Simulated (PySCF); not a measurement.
Screening by computed properties: pick the candidate that meets the target.

Each SMILES stands for a single optimised conformer of the isolated species, non-relativistic unless stated; the electronic structure was computed with PySCF and density fitting.

The conformers computed, where there is a choice (atom-mapped SMILES and torsion angles):
- `[CH:1]#[C:2][C:3]#[C:4][C@H:5]([CH3:6])[C:7]([CH3:8])=[O:9]`: C4–C5–C7–C8 -40°

The conformers of `FC1=CC[P@H+]([B-](F)(F)F)C1` aren't listed.

Question: Wanted: lowest singlet excitation below 4.6 eV (TDDFT PBE0/def2-SVPD) and HOMO–LUMO gap above 5 eV (PBE0/def2-SVPD), at PBE0-D3(BJ)/def2-SVP geometries. Which candidate meets both?
A. `B1C=CC=C1`
B. `C#CC#C[C@H](C)C(C)=O`
C. `[B-](F)([P@@H+]1CC(F)=CC1)(F)F`
D. `c1c2c(OCC2)ccc1`

Answer: B. Computed values:
```csv
species,lowest singlet excitation,HOMO–LUMO gap
B1C=CC=C1,2.39 eV,3.72 eV
C#CC#C[C@H](C)C(C)=O,4.38 eV,6.08 eV
c1c2c(OCC2)ccc1,4.86 eV,5.86 eV
[B-](F)([P@@H+]1CC(F)=CC1)(F)F,6.31 eV,7.34 eV
```

Question: Wanted: electronic spatial extent ⟨r²⟩ about the centre of nuclear charge between 500 bohr² and 800 bohr² (PBE0/def2-SVPD) and HOMO energy above -7 eV (PBE0/def2-SVPD), at PBE0-D3(BJ)/def2-SVP geometries. Which candidate meets both?
A. `c1ccc2c(c1)CCO2`
B. `B1C=CC=C1`
C. `C[C@@H]1S[C@H]1C`
D. `C#CC#C[C@H](C)C(C)=O`

Answer: C. Computed values:
```
             species  electronic spatial extent ⟨r²⟩ about the centre of nuclear charge  HOMO energy
           B1C=CC=C1                                                          330 bohr²     -6.68 eV
    C[C@@H]1S[C@H]1C                                                          576 bohr²     -6.46 eV
     c1ccc2c(c1)CCO2                                                         1062 bohr²     -6.17 eV
C#CC#C[C@H](C)C(C)=O                                                         1645 bohr²     -7.14 eV
```

Question: Wanted: lowest triplet excitation (Tamm–Dancoff) above 4.2 eV (TDA PBE0/def2-SVPD) and smallest rotational constant above 2 GHz (PBE0-D3(BJ)/def2-SVP), at PBE0-D3(BJ)/def2-SVP geometries. Which candidate meets both?
A. `c1ccc2c(c1)CCO2`
B. `C[C@@H]1S[C@H]1C`
C. `B1C=CC=C1`
D. `C#CC#C[C@H](C)C(C)=O`

Answer: B. Computed values:
```
             species  lowest triplet excitation (Tamm–Dancoff)  smallest rotational constant
           B1C=CC=C1                                   1.36 eV                     4.171 GHz
C#CC#C[C@H](C)C(C)=O                                   3.65 eV                     0.667 GHz
     c1ccc2c(c1)CCO2                                   3.91 eV                     1.109 GHz
    C[C@@H]1S[C@H]1C                                   4.44 eV                     2.381 GHz
```

Question: Wanted: vertical ionisation energy below 8.7 eV (ΔSCF PBE0/def2-SVPD) and static isotropic polarisability below 80 au (PBE0/def2-SVPD), at PBE0-D3(BJ)/def2-SVP geometries. Which candidate meets both?
A. `c1ccc2c(c1)CCO2`
B. `C1=CBC=C1`
C. `[B-](F)(F)(F)[P@H+]1CC=C(C1)F`
D. `S1[C@H]([C@@H]1C)C`

Answer: D. Computed values:
```csv
species,vertical ionisation energy,static isotropic polarisability
c1ccc2c(c1)CCO2,7.95 eV,92.8 au
S1[C@H]([C@@H]1C)C,8.62 eV,69.3 au
C1=CBC=C1,8.78 eV,56.1 au
[B-](F)(F)(F)[P@H+]1CC=C(C1)F,9.98 eV,83.8 au
```

Wall times with 10 to 17 atoms in the input: PBE0-D3(BJ)/def2-SVP geometry optimisation (4 runs), 8.5 s to 2.3 min each; TDDFT PBE0/def2-SVPD (5 runs), 16 s to 4.2 min each. They ran on one thread of AMD EPYC 9R14 or Arm Neoverse V1 (where recorded). Each time covers all that its run computed. Some hosts were shared with other jobs, which can slow a run.
